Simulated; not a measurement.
# Abstraction of Cl: CCl3F + C2H2F → CCl2F + C2H2ClF

Species: CCl3F (trichlorofluoromethane) `FC(Cl)(Cl)Cl`, singlet; C2H2F `C=[C]F`, doublet; CCl2F (dichlorofluoromethyl radical) `F[C](Cl)Cl`, doublet; C2H2ClF (fluorochloroethylene) `C=C(F)Cl`, singlet. A radical takes Cl: the energy is the difference in strength between two C–Cl bonds in different surroundings.

Shapes, held fixed at every level: PBE0-D4/def2-TZVP. Programs: an electronic-structure code. The zero-point and thermal change to 298 K, harmonic and unscaled (PBE0-D4/def2-TZVP), is +3.5 kJ/mol.

Estimate ΔH(298 K) of this reaction.

B2PLYP/def2-TZVPP gives ΔH(298 K) = -91.7 kJ/mol; the levels span -95.7 to -80.2. The median of the levels is -89.8. No measured value is set beside it here. Spin contamination: C2H2F (⟨S²⟩ up to 0.93). Open shells run unrestricted unless RO is named. Core time is wall time times threads, on shared x86 and Arm servers, and rough.

```tsv
level	kind	ΔH(298 K) (kJ/mol)	core time (sum over the molecules)
HF/def2-TZVPP	Hartree–Fock	-80.2	–
SPW92/def2-TZVPP	LDA	-95.7	9.8 s
r2SCAN-D4/def2-TZVPP	meta-GGA	-89.8	38 s
r2SCAN0-D4/def2-TZVPP	global hybrid	-91.1	41 s
wB97M-V/def2-TZVPP	range-separated hybrid	-85.7	82 s
wB97X-V/def2-TZVPP	range-separated hybrid	-89.8	58 s
B2PLYP/def2-TZVPP	double hybrid	-91.7	38 s
```

Timing: 32 timed runs behind this (inputs of 4 to 6 atoms) took 0.7 to 73 s of wall time each (median 4.8 s), on 2 to 4 threads of Arm Neoverse V1 (where recorded). Among them: r2SCAN-D4/def2-TZVPP single point (4 runs), 2.4 to 4.4 s each; PBE0-D4/def2-TZVP vibrational analysis (4 runs), 27 to 73 s each. Each time covers all that its run computed. Some hosts were shared, and the program was a development build.
